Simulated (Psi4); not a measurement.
# CCSD/cc-pVDZ run of SCl2O2 (sulfuryl chloride)

Aim: the vertical ionisation energy of SCl2O2 (sulfuryl chloride) at CCSD/cc-pVDZ, from 2 runs. 

Program for the calculation: Psi4 1.11.

1 further run of the same task is left out (it didn't finish).

## 1. The structure to begin with

SCl2O2 has 5 atoms, charge 0, and is taken as a singlet. SMILES: `O=S(=O)(Cl)Cl`. The shape is that of a PBE0-D4/def2-TZVP optimisation.

Bond lengths: O1–S2 1.415 Å, S2–O3 1.416 Å, S2–Cl4 2.013 Å, S2–Cl5 2.013 Å. Angles: O1–S2–O3 123.0°, O1–S2–Cl4 107.8°, O1–S2–Cl5 107.8°, O3–S2–Cl4 107.8°, O3–S2–Cl5 107.8°, Cl4–S2–Cl5 100.5°.

## 2. A single-point energy at CCSD/cc-pVDZ

Contents of job.inp:

```
memory 1600 mb

molecule m {
  O
  S 1 1.415472
  O 2 1.415621 1 122.97473
  Cl 2 2.012797 1 107.78315 3 126.18163
  Cl 2 2.012832 1 107.78165 3 -126.17352
  symmetry c1
  no_reorient
  no_com
}

set {
  puream true
  e_convergence 1e-09
  d_convergence 1e-08
  scf_type pk
  num_frozen_docc 17
}

E = energy('ccsd/cc-pVDZ')
```

Launch:

```
$ psi4 job.inp job.out -n 1
```

job.out:

```text
[...]
  Running in c1 symmetry.
[...]
  Nuclear repulsion =  404.866166442751819
[...]
  Multiplicity = 1
[...]
  Nalpha       = 33
  Nbeta        = 33
[...]
    Number of basis functions: 82
[...]
   @RHF iter   1: -1465.89735158790427    6.67995e-01   9.12670e-03 DIIS/ADIIS
[...]
   @RHF iter  12: -1466.13914064020059   -1.02318e-11   7.86649e-09 DIIS
[...]
    Orbital Energies [Eh]
    ---------------------
    Doubly Occupied:
       1A   -104.899832     2A   -104.899817     3A    -92.303610
       4A    -20.619562     5A    -20.619519     6A    -10.629112
       7A    -10.629080     8A     -9.274966     9A     -8.096536
      10A     -8.096521    11A     -8.092283    12A     -8.092268
      13A     -8.092138    14A     -8.092123    15A     -6.959317
      16A     -6.958575    17A     -6.958439    18A     -1.551223
      19A     -1.429712    20A     -1.211158    21A     -1.165858
      22A     -0.886711    23A     -0.754640    24A     -0.741866
      25A     -0.710906    26A     -0.586252    27A     -0.575230
      28A     -0.572332    29A     -0.547270    30A     -0.519376
      31A     -0.503376    32A     -0.501327    33A     -0.501158
[...]
  @RHF Final Energy: -1466.13914064020059
   => Energetics <=
    Nuclear Repulsion Energy =            404.8661664427518190
    One-Electron Energy =               -2829.8664297818836530
    Two-Electron Energy =                 958.8611226989312399
    Total Energy =                      -1466.1391406402005941
[...]
 Multipole Moments:
 ------------------------------------------------------------------------------------
     Multipole            Electronic (a.u.)      Nuclear  (a.u.)        Total (a.u.)
 ------------------------------------------------------------------------------------
 L = 1.  Multiply by 2.5417464519 to convert [e a0] to [Debye]
 Dipole X            :          0.0000432            0.0000894            0.0001326
 Dipole Y            :          1.9962812           -1.2710811            0.7252001
 Dipole Z            :          1.0841522           -0.6905675            0.3935848
 Magnitude           :                                                    0.8251207
[...]
      * MP2 total energy                      = -1466.929919666911701
[...]
      * CCSD total energy                     = -1466.946640258714979
[...]
```

It took 65 s on 1 thread of Intel Xeon Platinum 8259CL at 2.50GHz (Skylake/Cascade Lake), shared host; peak memory 0.5 GiB.

## 3. The doublet cation at the same level

Contents of cl2o2s.xyz:

```xyz
5
Cl2O2S
O      0.866100     0.300300    -1.246600
S     -0.068500     0.126800    -0.197800
O     -1.381700     0.653700    -0.241000
Cl    -0.209600    -1.845200     0.179900
Cl     0.793700     0.764400     1.505600
```

Contents of run_ase.py:

```python
import numpy as np
from ase.calculators.psi4 import Psi4
from ase.io import read

mol = read('cl2o2s.xyz')
calc = Psi4(atoms=mol, method='ccsd', basis='cc-pVDZ', memory='1600MB', num_threads=1, charge=1, multiplicity=2, label='calc', reference='uhf')
calc.psi4.set_options({'puream': True, 'e_convergence': 1e-09, 'd_convergence': 1e-08, 'scf_type': 'pk', 'num_frozen_docc': 17, 'maxiter': 100})
mol.calc = calc

print(f'energy: {mol.get_potential_energy():.6f} eV')
```

Launch:

```
$ python run_ase.py
```

calc.dat:

```text
[...]
  Running in c1 symmetry.
[...]
  Nuclear repulsion =  404.866142157148261
[...]
  Multiplicity = 2
[...]
  Nalpha       = 33
  Nbeta        = 32
[...]
    Number of basis functions: 82
[...]
   @UHF iter   1: -1465.35896329686329    1.20638e+00   1.00221e-02 DIIS/ADIIS
[...]
   @UHF iter  26: -1465.67720467391678   -1.52340e-11   8.37939e-09 DIIS
[...]
   @S^2 Observed:                8.160284394E-01
[...]
    Orbital Energies [Eh]
    ---------------------
    Alpha Occupied:
       1A   -105.205588     2A   -105.205539     3A    -92.525179
       4A    -20.839156     5A    -20.839113     6A    -10.931736
       7A    -10.931681     8A     -9.498344     9A     -8.409573
      10A     -8.409521    11A     -8.394258    12A     -8.394209
      13A     -8.391238    14A     -8.391189    15A     -7.182364
      16A     -7.182018    17A     -7.180668    18A     -1.767964
      19A     -1.640528    20A     -1.496662    21A     -1.464263
      22A     -1.129785    23A     -0.996721    24A     -0.967298
      25A     -0.918039    26A     -0.865242    27A     -0.831657
      28A     -0.823606    29A     -0.816137    30A     -0.773999
      31A     -0.752141    32A     -0.740785    33A     -0.730333
[...]
  @UHF Final Energy: -1465.67720467391678
   => Energetics <=
    Nuclear Repulsion Energy =            404.8661421571482606
    One-Electron Energy =               -2813.0945409504165582
    Two-Electron Energy =                 942.5511941193515213
    Total Energy =                      -1465.6772046739167763
  UHF NO Occupations:
  HONO-2 :   31  A 1.9986294
  HONO-1 :   32  A 1.9695910
[...]
 Multipole Moments:
 ------------------------------------------------------------------------------------
     Multipole            Electronic (a.u.)      Nuclear  (a.u.)        Total (a.u.)
 ------------------------------------------------------------------------------------
 L = 1.  Multiply by 2.5417464519 to convert [e a0] to [Debye]
 Dipole X            :          0.8448958           -0.4051014            0.4397944
 Dipole Y            :         -1.5635851            0.7495985           -0.8139866
 Dipole Z            :          2.4373473           -1.1689849            1.2683624
 Magnitude           :                                                    1.5699479
[...]
      * MP2 total energy                      = -1466.471914206320207
[...]
      * CCSD total energy                     = -1466.493007993143465
```

Standard output:

```text
energy: -39905.307343 eV
```

Wall time 3.1 min (1 thread of Intel Xeon Platinum 8259CL at 2.50GHz (Skylake/Cascade Lake), shared host); peak memory 0.48 GiB.

## 4. Summary of results

At CCSD/cc-pVDZ, 17 core orbitals frozen:

| quantity | value |
| --- | --- |
| singlet SCl2O2: total energy | -1466.94664 Eh |
| singlet SCl2O2: HOMO energy (Hartree–Fock orbitals) | -13.64 eV |
| singlet SCl2O2: LUMO energy (Hartree–Fock orbitals) | 0.95 eV |
| singlet SCl2O2: HOMO–LUMO gap (Hartree–Fock orbitals) | 14.59 eV |
| singlet SCl2O2: correlation energy (17 core orbitals frozen) | -807.5 mEh |
| singlet SCl2O2: T1 diagnostic | 0.016 |
| doublet cation: total energy | -1466.49301 Eh |
| doublet cation: HOMO energy (Hartree–Fock orbitals) (highest over α and β) | -19.09 eV |
| doublet cation: LUMO energy (Hartree–Fock orbitals) (lowest over α and β) | -11.36 eV |
| doublet cation: correlation energy (17 core orbitals frozen) | -815.8 mEh |
| doublet cation: ⟨S²⟩ of the reference determinant | 0.816 |
| doublet cation: T1 diagnostic | 0.079 |
| vertical ionisation energy (to the doublet cation) | 12.344 eV |

Removing an electron at fixed nuclei costs 12.34 eV (285 kcal/mol). The T1 diagnostic (doublet cation) of 0.079 is above the customary mark for such species, so a single reference may not serve.
